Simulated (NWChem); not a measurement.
# acetone (C₃H₆O); SMILES CC(C)=O

```xyz
10

C     -1.2916    -0.0007    -0.6155
C      0.0000     0.0000     0.1888
C      1.2916     0.0007    -0.6155
O      0.0000     0.0000     1.4087
H     -1.3359    -0.8891    -1.2799
H     -1.3398     0.8902    -1.2761
H     -2.1584    -0.0046     0.0698
H      2.1584     0.0046     0.0698
H      1.3398    -0.8902    -1.2761
H      1.3359     0.8891    -1.2799
```
Atoms are numbered in this order, from 1.

All runs: NWChem. Geometry optimised at PBE-D3(BJ)/def2-SVP; all other runs use it. Pople sets run with spherical d functions. Vzz has the sign of the potential's second derivative.

```csv
quantity,level,value
"vertical ionisation energy, ΔSCF (eV)",Hartree-Fock/def2-SVP,8.41
"first 1s excitation (eV), O K edge, unshifted","B3LYP/6-311G**, TDA",[?]
solvation free energy (kcal/mol) in water,"M05-2X/def2-SVP, SMD",-4.3
Vzz O4 (a.u.),PBE0/def2-TZVP,[?]
dipole (D),PBE-D3(BJ)/def2-SVP,[?]
highest harmonic frequency (cm⁻¹),PBE-D3(BJ)/def2-SVP,3109
```

Task: Fill in the missing entries.

Result: 
- first 1s excitation (eV), O K edge, unshifted, value: 516.6
- Vzz O4 (a.u.), value: -1.979
- dipole (D), value: 2.71
